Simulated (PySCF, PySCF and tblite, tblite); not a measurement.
# CH3CH2CH2CHF2 (C4H8F2): conformers and averaged spectra, part 3 of 4

PySCF and tblite. Atoms count from 0. Earlier steps stand in the parts before.

### 17 Shieldings, conformer 5: WP04/pcSseg-1 in chloroform

What the job is given:

```
{"job": {"xc": "WP04", "basis": "pcSseg-1", "solvent": "chloroform", "kind": "nmr", "pop": false}, "charge": 0, "multiplicity": 1}
C     -1.457390    -0.272573     0.800062
C     -0.657719     0.753439     0.009218
C      0.419064     0.173199    -0.903763
C      1.609289    -0.423666    -0.193971
F      1.269933    -1.540674     0.498211
F      2.121318     0.459166     0.698219
H     -0.820706    -0.838364     1.493891
H     -1.942751    -1.000387     0.129670
H     -2.248702     0.217995     1.386753
H     -0.181333     1.471130     0.696941
H     -1.343296     1.346317    -0.618248
H      0.811621     0.963680    -1.563903
H      0.001550    -0.606866    -1.562154
H      2.418445    -0.702869    -0.893091
```

Output:

```text
coarse grid: 11480 points
cycle   1  E = -364.1427198054  dE =  4.599e-01  |g| = 1.093e+00  |ddm| = 3.117e+00
cycle   2  E = -363.9216817258  dE =  2.210e-01  |g| = 1.614e+00  |ddm| = 1.458e+00
cycle   3  E = -364.3334381972  dE = -4.118e-01  |g| = 1.218e-01  |ddm| = 9.175e-01
cycle   4  E = -364.3361289082  dE = -2.691e-03  |g| = 4.886e-02  |ddm| = 1.075e-01
cycle   5  E = -364.3366818124  dE = -5.529e-04  |g| = 7.973e-03  |ddm| = 3.834e-02
cycle   6  E = -364.3366951864  dE = -1.337e-05  |g| = 2.601e-03  |ddm| = 7.313e-03
cycle   7  E = -364.3366964949  dE = -1.308e-06  |g| = 3.402e-04  |ddm| = 1.916e-03
final grid: 111016 points
cycle   8  E = -364.4058100950  dE = -5.919e-05  |g| = 9.593e-03  |ddm| = 2.514e-02
cycle   9  E = -364.4057904657  dE =  1.963e-05  |g| = 1.428e-02  |ddm| = 1.456e-02
cycle  10  E = -364.4058291722  dE = -3.871e-05  |g| = 9.258e-04  |ddm| = 8.336e-03
cycle  11  E = -364.4058293187  dE = -1.465e-07  |g| = 2.778e-04  |ddm| = 7.378e-04
cycle  12  E = -364.4058293332  dE = -1.444e-08  |g| = 4.804e-05  |ddm| = 1.907e-04
cycle  13  E = -364.4058293336  dE = -4.720e-10  |g| = 1.769e-05  |ddm| = 4.460e-05
converged SCF energy = -364.4058293336

GIAO shielding tensors (ppm)
atom      isotropic    diamagn.    paramagn.     s11        s22        s33       span
  0 C      155.093     248.013     -92.920    143.965    150.992    170.321     26.356
  1 C      152.271     248.098     -95.827    142.086    152.915    161.814     19.728
  2 C      135.600     252.095    -116.495    127.931    130.483    148.386     20.455
  3 C       47.719     239.082    -191.363     25.675     53.711     63.770     38.094
  4 F      310.892     479.167    -168.275    201.692    341.621    389.364    187.672
  5 F      320.956     478.127    -157.172    207.877    344.407    410.583    202.706
  6 H       30.170      31.379      -1.209     25.516     30.614     34.381      8.864
  7 H       30.681      30.471       0.210     27.366     28.617     36.061      8.695
  8 H       30.510      28.553       1.957     26.459     27.808     37.262     10.803
  9 H       29.785      31.527      -1.742     25.893     29.166     34.296      8.404
 10 H       30.261      30.321      -0.060     25.158     29.038     36.586     11.428
 11 H       29.712      30.232      -0.520     25.838     28.113     35.186      9.348
 12 H       29.900      31.602      -1.701     26.956     28.332     34.412      7.456
 13 H       25.520      26.599      -1.079     23.133     24.005     29.423      6.289
```

Wall time 13 s (1 thread of Arm Neoverse V2, shared host); peak memory 0.83 GiB.

Key values: HOMO -10.24 eV, LUMO 0.02 eV; dipole 2.57 D.

### 18 Single-point energy, conformer 5: PBE0/def2-TZVP in chloroform

The job, as its differences from that of step 17:

```diff
@@ -1,2 +1,2 @@
-{"job": {"xc": "WP04", "basis": "pcSseg-1", "solvent": "chloroform", "kind": "nmr", "pop": false}, "charge": 0, "multiplicity": 1}
+{"job": {"xc": "PBE0", "basis": "def2-TZVP", "solvent": "chloroform", "kind": "sp"}, "charge": 0, "multiplicity": 1}
 C     -1.457390    -0.272573     0.800062
```

Output:

```text
coarse grid: 11480 points
cycle   1  E = -356.6159966236  dE =  5.239e-01  |g| = 7.072e-01  |ddm| = 2.551e+00
cycle   2  E = -356.5512258531  dE =  6.477e-02  |g| = 9.791e-01  |ddm| = 8.682e-01
cycle   3  E = -356.7022723519  dE = -1.510e-01  |g| = 6.161e-02  |ddm| = 5.055e-01
cycle   4  E = -356.7028017387  dE = -5.294e-04  |g| = 3.286e-02  |ddm| = 5.646e-02
cycle   5  E = -356.7030337308  dE = -2.320e-04  |g| = 4.207e-03  |ddm| = 2.288e-02
cycle   6  E = -356.7030373133  dE = -3.582e-06  |g| = 1.035e-03  |ddm| = 3.600e-03
final grid: 111016 points
cycle   7  E = -356.7013700011  dE = -8.070e-05  |g| = 7.910e-03  |ddm| = 4.734e-02
cycle   8  E = -356.7013634368  dE =  6.564e-06  |g| = 9.776e-03  |ddm| = 1.117e-02
cycle   9  E = -356.7013842369  dE = -2.080e-05  |g| = 8.642e-04  |ddm| = 6.255e-03
cycle  10  E = -356.7013843239  dE = -8.701e-08  |g| = 3.322e-04  |ddm| = 7.006e-04
cycle  11  E = -356.7013843410  dE = -1.711e-08  |g| = 5.377e-05  |ddm| = 2.232e-04
cycle  12  E = -356.7013843416  dE = -5.784e-10  |g| = 1.733e-05  |ddm| = 4.652e-05
converged SCF energy = -356.7013843416
```

Run time: 14 s. Hardware: 1 thread of Arm Neoverse V2, shared host; peak memory 0.9 GiB.

In short: HOMO -8.86 eV, LUMO 1.36 eV; dipole 2.42 D.

### 19 Couplings, conformer 1: B3LYP/pcJ-1

What the job is given:

```
{"job": {"xc": "B3LYP", "basis": "pcJ-1", "kind": "j"}, "charge": 0, "multiplicity": 1}
C     -1.912995    -0.015145     0.398983
C     -0.575763    -0.527170    -0.109396
C      0.551239     0.478114     0.074551
C      1.870468     0.004075    -0.471503
F      2.823797     0.944840    -0.275344
F      1.774629    -0.207613    -1.807552
H     -2.214455     0.902987    -0.129967
H     -1.870937     0.222904     1.473873
H     -2.709793    -0.759657     0.253602
H     -0.651746    -0.780965    -1.179234
H     -0.315983    -1.467674     0.408486
H      0.695106     0.714987     1.141597
H      0.315831     1.427521    -0.435360
H      2.219925    -0.937677    -0.008402
```

Output:

```text
coarse grid: 11480 points
cycle   1  E = -356.8019321247  dE =  4.744e-01  |g| = 7.538e-01  |ddm| = 2.757e+00
cycle   2  E = -356.7063989285  dE =  9.553e-02  |g| = 1.106e+00  |ddm| = 1.046e+00
cycle   3  E = -356.8996619390  dE = -1.933e-01  |g| = 7.093e-02  |ddm| = 6.163e-01
cycle   4  E = -356.9003044332  dE = -6.425e-04  |g| = 4.285e-02  |ddm| = 7.114e-02
cycle   5  E = -356.9007008886  dE = -3.965e-04  |g| = 5.799e-03  |ddm| = 3.297e-02
cycle   6  E = -356.9007074122  dE = -6.524e-06  |g| = 1.786e-03  |ddm| = 5.517e-03
final grid: 111016 points
cycle   7  E = -356.9527092254  dE = -1.462e-04  |g| = 8.016e-03  |ddm| = 1.760e-02
cycle   8  E = -356.9526978910  dE =  1.133e-05  |g| = 1.120e-02  |ddm| = 1.218e-02
cycle   9  E = -356.9527214509  dE = -2.356e-05  |g| = 6.594e-04  |ddm| = 7.193e-03
cycle  10  E = -356.9527214665  dE = -1.561e-08  |g| = 5.330e-04  |ddm| = 7.032e-04
cycle  11  E = -356.9527215208  dE = -5.428e-08  |g| = 3.371e-05  |ddm| = 3.256e-04
cycle  12  E = -356.9527215210  dE = -2.008e-10  |g| = 1.498e-05  |ddm| = 3.898e-05
converged SCF energy = -356.9527215210

Indirect spin-spin couplings (Hz)
  i      j    bonds     total        FC       PSO       DSO        SD
  0 C    1 C    1     37.762    37.881    -0.294     0.175         -
  0 C    2 C    2     -0.121     0.088    -0.227     0.017         -
  0 C    3 C    3      7.304     7.291     0.051    -0.037         -
  0 C    4 F    4      0.814     0.706     0.154    -0.215     0.169
  0 C    6 H    1    132.009   130.213     1.201     0.595         -
  0 C    7 H    1    131.423   129.608     1.222     0.593         -
  0 C    8 H    1    133.655   131.882     1.210     0.562         -
  0 C    9 H    2     -3.788    -3.786     0.188    -0.190         -
  0 C   10 H    2     -3.786    -3.784     0.198    -0.200         -
  0 C   11 H    3      2.629     2.636    -0.019     0.011         -
  0 C   12 H    3      2.943     2.947    -0.045     0.040         -
  0 C   13 H    4     -0.273    -0.275     0.208    -0.206         -
  1 C    2 C    1     36.605    36.931    -0.560     0.234         -
  1 C    3 C    2      1.217     1.300    -0.151     0.068         -
  1 C    4 F    3      8.731     9.324    -0.772    -0.302     0.482
  1 C    5 F    3      1.312     1.500    -0.245     0.063    -0.006
  1 C    6 H    2     -3.868    -3.907     0.213    -0.174         -
  1 C    7 H    2     -4.052    -4.084     0.214    -0.182         -
  1 C    8 H    2     -2.569    -2.579     0.206    -0.196         -
  1 C    9 H    1    133.596   131.882     0.810     0.904         -
  1 C   10 H    1    128.857   127.003     0.974     0.881         -
  1 C   11 H    2     -4.095    -4.128     0.123    -0.090         -
  1 C   12 H    2     -3.340    -3.378     0.107    -0.069         -
  1 C   13 H    3      1.480     1.444    -0.051     0.086         -
  2 C    3 C    1     47.213    48.450    -1.563     0.326         -
  2 C    4 F    2     18.753    22.882    -4.773    -0.009     0.653
  2 C    5 F    2     21.981    23.717    -2.769     0.004     1.028
  2 C    6 H    3      2.792     2.790    -0.072     0.074         -
  2 C    7 H    3      2.737     2.732    -0.066     0.071         -
  2 C    8 H    3     12.297    12.323     0.353    -0.379         -
  2 C    9 H    2     -4.170    -4.189     0.031    -0.012         -
  2 C   10 H    2     -3.292    -3.295     0.044    -0.041         -
  2 C   11 H    1    131.535   129.700     0.822     1.013         -
  2 C   12 H    1    132.578   130.815     0.709     1.054         -
  2 C   13 H    2      6.526     6.661    -0.073    -0.063         -
  3 C    4 F    1   -300.808  -302.959   -12.564     1.007    13.708
  3 C    5 F    1   -298.824  -301.070   -12.602     1.030    13.819
  3 C    6 H    4     -0.342    -0.362     0.154    -0.134         -
  3 C    7 H    4     -0.224    -0.233     0.131    -0.121         -
  3 C    8 H    4      2.000     1.988     0.218    -0.206         -
  3 C    9 H    3      2.004     2.000    -0.180     0.185         -
  3 C   10 H    3      2.781     2.808    -0.265     0.239         -
  3 C   11 H    2     -1.983    -1.896    -0.267     0.181         -
  3 C   12 H    2     -9.258    -9.194    -0.231     0.168         -
  3 C   13 H    1    183.366   182.940    -1.062     1.488         -
  4 F    5 F    2    254.306    46.730   123.607    -0.680    84.649
  4 F    7 H    5      0.205     0.191     0.637    -0.613    -0.008
  4 F    8 H    5      2.869     2.739     1.040    -0.995     0.086
  4 F    9 H    4     -2.456    -1.536     0.483    -1.272    -0.131
  4 F   10 H    4     -1.678    -1.566     0.865    -1.082     0.104
  4 F   11 H    3      3.146     2.515     1.014     0.059    -0.442
  4 F   12 H    3     10.404    11.258    -0.465     0.086    -0.475
  4 F   13 H    2     63.979    66.927     1.500    -0.982    -3.466
  5 F    7 H    5      1.818     1.817     0.974    -0.924    -0.049
  5 F    9 H    4      1.315     1.244    -0.993     1.294    -0.230
  5 F   10 H    4      0.243    -0.497     1.334    -0.366    -0.228
  5 F   11 H    3     35.511    37.324     0.405    -2.094    -0.125
  5 F   12 H    3     13.209    13.242     0.304     0.039    -0.375
  5 F   13 H    2     65.646    68.624     1.422    -0.892    -3.508
  6 H    7 H    2    -13.725   -13.808     2.564    -2.481         -
  6 H    8 H    2    -14.322   -14.391     2.654    -2.584         -
  6 H    9 H    3      4.401     4.494     0.361    -0.454         -
  6 H   10 H    3     16.520    16.616     2.684    -2.780         -
  6 H   11 H    4     -0.327    -0.244     0.410    -0.493         -
  6 H   12 H    4     -0.245    -0.301    -1.334     1.390         -
  7 H    8 H    2    -14.167   -14.238     2.665    -2.594         -
  7 H    9 H    3     17.050    17.137     2.661    -2.749         -
  7 H   10 H    3      4.315     4.421     0.435    -0.541         -
  7 H   11 H    4     -0.251    -0.293    -1.211     1.253         -
  7 H   12 H    4     -0.300    -0.224     0.297    -0.373         -
  8 H    9 H    3      3.941     4.043     0.328    -0.429         -
  8 H   10 H    3      3.861     3.971     0.343    -0.454         -
  8 H   11 H    4     -0.373    -0.304     1.357    -1.426         -
  8 H   12 H    4     -0.273    -0.208     1.331    -1.396         -
  9 H   10 H    2    -14.671   -14.834     1.902    -1.738         -
  9 H   11 H    3     15.775    15.838     2.572    -2.636         -
  9 H   12 H    3      4.205     4.250     0.154    -0.199         -
  9 H   13 H    4     -0.207    -0.145     0.225    -0.288         -
 10 H   11 H    3      4.395     4.444     0.190    -0.240         -
 10 H   12 H    3     15.526    15.590     2.564    -2.628         -
 11 H   12 H    2    -15.007   -15.231     1.792    -1.568         -
 11 H   13 H    3      1.841     1.853     0.169    -0.180         -
 12 H   13 H    3     10.199    10.323     2.665    -2.789         -
```

It took 50 s on 1 thread of Arm Neoverse V2, shared host; peak memory 0.97 GiB.

Key values: HOMO -9.06 eV, LUMO 1.13 eV; dipole 2.22 D.

### 20 Couplings, conformer 2: B3LYP/pcJ-1

What the job is given:

```
{"job": {"xc": "B3LYP", "basis": "pcJ-1", "kind": "j"}, "charge": 0, "multiplicity": 1}
C     -1.615409     0.334387     0.512783
C     -0.684834    -0.697995    -0.108227
C      0.760532    -0.610463     0.366560
C      1.471017     0.651310    -0.047647
F      1.493988     0.751659    -1.400932
F      2.754365     0.619557     0.382151
H     -2.653500     0.180835     0.182204
H     -1.339707     1.364372     0.235865
H     -1.605293     0.272588     1.613343
H     -0.701114    -0.606883    -1.206661
H     -1.058821    -1.709455     0.117746
H      1.353923    -1.447207    -0.036369
H      0.816319    -0.676879     1.465763
H      1.007858     1.573702     0.346507
```

Output:

```text
coarse grid: 11480 points
cycle   1  E = -356.8021179245  dE =  4.694e-01  |g| = 7.507e-01  |ddm| = 2.735e+00
cycle   2  E = -356.7118252556  dE =  9.029e-02  |g| = 1.093e+00  |ddm| = 1.029e+00
cycle   3  E = -356.8988687496  dE = -1.870e-01  |g| = 7.297e-02  |ddm| = 6.007e-01
cycle   4  E = -356.8995347999  dE = -6.661e-04  |g| = 4.432e-02  |ddm| = 7.273e-02
cycle   5  E = -356.8999581630  dE = -4.234e-04  |g| = 5.004e-03  |ddm| = 3.338e-02
cycle   6  E = -356.8999627811  dE = -4.618e-06  |g| = 1.667e-03  |ddm| = 4.678e-03
final grid: 111016 points
cycle   7  E = -356.9515347716  dE = -1.465e-04  |g| = 8.109e-03  |ddm| = 1.887e-02
cycle   8  E = -356.9515226028  dE =  1.217e-05  |g| = 1.146e-02  |ddm| = 1.233e-02
cycle   9  E = -356.9515473971  dE = -2.479e-05  |g| = 6.794e-04  |ddm| = 7.316e-03
cycle  10  E = -356.9515474185  dE = -2.131e-08  |g| = 5.365e-04  |ddm| = 7.055e-04
cycle  11  E = -356.9515474733  dE = -5.485e-08  |g| = 3.266e-05  |ddm| = 3.220e-04
cycle  12  E = -356.9515474735  dE = -2.158e-10  |g| = 1.019e-05  |ddm| = 3.933e-05
converged SCF energy = -356.9515474735

Indirect spin-spin couplings (Hz)
  i      j    bonds     total        FC       PSO       DSO        SD
  0 C    1 C    1     36.432    36.536    -0.284     0.180         -
  0 C    2 C    2     -1.171    -1.007    -0.179     0.015         -
  0 C    3 C    3      1.682     1.729    -0.095     0.048         -
  0 C    4 F    4     -0.192    -0.260     0.184    -0.068    -0.048
  0 C    5 F    4     -0.589    -0.621     0.285    -0.211    -0.042
  0 C    6 H    1    133.824   132.042     1.200     0.582         -
  0 C    7 H    1    130.537   128.665     1.225     0.647         -
  0 C    8 H    1    131.016   129.177     1.218     0.621         -
  0 C    9 H    2     -2.987    -3.002     0.187    -0.171         -
  0 C   10 H    2     -4.036    -4.017     0.181    -0.201         -
  0 C   11 H    3     10.289    10.329     0.377    -0.417         -
  0 C   12 H    3      3.388     3.355    -0.001     0.035         -
  1 C    2 C    1     36.082    36.259    -0.411     0.233         -
  1 C    3 C    2      0.125     0.217    -0.157     0.066         -
  1 C    4 F    3      1.591     1.998    -0.451     0.065    -0.021
  1 C    5 F    3      9.647     9.066     0.213    -0.305     0.672
  1 C    6 H    2     -2.799    -2.821     0.206    -0.184         -
  1 C    7 H    2     -3.527    -3.568     0.196    -0.155         -
  1 C    8 H    2     -3.787    -3.833     0.213    -0.167         -
  1 C    9 H    1    133.222   131.509     0.816     0.898         -
  1 C   10 H    1    133.630   131.854     0.938     0.838         -
  1 C   11 H    2     -2.845    -2.865     0.100    -0.080         -
  1 C   12 H    2     -3.953    -4.012     0.147    -0.089         -
  1 C   13 H    3      0.891     0.880    -0.036     0.047         -
  2 C    3 C    1     47.198    48.446    -1.577     0.329         -
  2 C    4 F    2     22.410    24.130    -2.772     0.009     1.043
  2 C    5 F    2     19.142    23.462    -4.881    -0.004     0.565
  2 C    6 H    3     11.135    11.174     0.341    -0.380         -
  2 C    7 H    3      1.459     1.492    -0.049     0.016         -
  2 C    8 H    3      3.279     3.260    -0.057     0.076         -
  2 C    9 H    2     -3.981    -4.027     0.058    -0.012         -
  2 C   10 H    2     -3.701    -3.694     0.034    -0.041         -
  2 C   11 H    1    133.379   131.622     0.730     1.027         -
  2 C   12 H    1    131.344   129.508     0.826     1.009         -
  2 C   13 H    2      6.485     6.617    -0.079    -0.054         -
  3 C    4 F    1   -298.701  -301.360   -12.323     1.043    13.939
  3 C    5 F    1   -299.481  -302.024   -12.275     1.016    13.802
  3 C    7 H    4      0.293     0.250    -0.366     0.408         -
  3 C    8 H    4     -0.240    -0.205    -0.102     0.067         -
  3 C    9 H    3      2.819     2.809    -0.157     0.167         -
  3 C   10 H    3     11.256    11.227     0.330    -0.301         -
  3 C   11 H    2     -9.534    -9.469    -0.237     0.173         -
  3 C   12 H    2     -1.381    -1.303    -0.273     0.196         -
  3 C   13 H    1    183.708   183.257    -1.069     1.519         -
  4 F    5 F    2    257.509    45.850   127.077    -0.659    85.241
  4 F    6 H    5      0.179    -0.011     0.966    -0.720    -0.056
  4 F    7 H    5      1.009     0.228     0.609     0.402    -0.230
  4 F    8 H    5      0.556     0.295     1.331    -0.931    -0.139
  4 F    9 H    4      0.963     0.952    -1.064     1.280    -0.205
  4 F   10 H    4      0.793     0.871     1.179    -1.123    -0.134
  4 F   11 H    3     12.889    12.845     0.420    -0.005    -0.371
  4 F   12 H    3     36.215    38.009     0.405    -2.083    -0.116
  4 F   13 H    2     65.967    68.993     1.310    -0.813    -3.523
  5 F    6 H    5      0.572     0.608     1.104    -1.151     0.011
  5 F    8 H    5      0.536     0.381     0.812    -0.601    -0.056
  5 F    9 H    4     -2.072    -1.462     0.761    -1.259    -0.113
  5 F   10 H    4      2.417     2.215     1.325    -1.269     0.146
  5 F   11 H    3     12.677    13.664    -0.577     0.132    -0.542
  5 F   12 H    3      2.566     1.904     1.060     0.050    -0.448
  5 F   13 H    2     63.943    66.886     1.429    -0.905    -3.466
  6 H    7 H    2    -15.008   -15.107     2.500    -2.401         -
  6 H    8 H    2    -14.560   -14.634     2.598    -2.523         -
  6 H    9 H    3      3.083     3.182     0.366    -0.465         -
  6 H   10 H    3      5.011     5.123     0.285    -0.397         -
  6 H   11 H    4      1.496     1.532     1.556    -1.591         -
  6 H   12 H    4     -0.326    -0.261     1.326    -1.392         -
  7 H    8 H    2    -13.262   -13.371     2.447    -2.338         -
  7 H    9 H    3      4.927     5.014     0.222    -0.308         -
  7 H   10 H    3     17.677    17.768     2.658    -2.749         -
  7 H   11 H    4     -0.693    -0.604     1.527    -1.616         -
  7 H   12 H    4     -0.337    -0.248     0.413    -0.502         -
  8 H    9 H    3     16.575    16.656     2.638    -2.719         -
  8 H   10 H    3      3.649     3.760     0.509    -0.620         -
  8 H   11 H    4     -0.374    -0.313     1.305    -1.366         -
  8 H   12 H    4     -0.263    -0.325    -1.318     1.380         -
  9 H   10 H    2    -15.859   -15.997     2.016    -1.878         -
  9 H   11 H    3      2.922     2.966     0.116    -0.160         -
  9 H   12 H    3     15.400    15.458     2.570    -2.629         -
  9 H   13 H    4     -0.256    -0.162     0.358    -0.451         -
 10 H   11 H    3      5.309     5.362    -0.120     0.068         -
 10 H   12 H    3      3.483     3.550     0.324    -0.391         -
 10 H   13 H    4     -0.670    -0.622     1.517    -1.565         -
 11 H   12 H    2    -15.437   -15.647     1.851    -1.641         -
 11 H   13 H    3     10.548    10.673     2.658    -2.783         -
 12 H   13 H    3      2.017     2.024     0.080    -0.087         -
```

It took 51 s on 1 thread of Arm Neoverse V2, shared host; peak memory 0.97 GiB.

This run: HOMO -8.89 eV, LUMO 1.03 eV; dipole 2.25 D.

(Continued in part 4 of 4.)
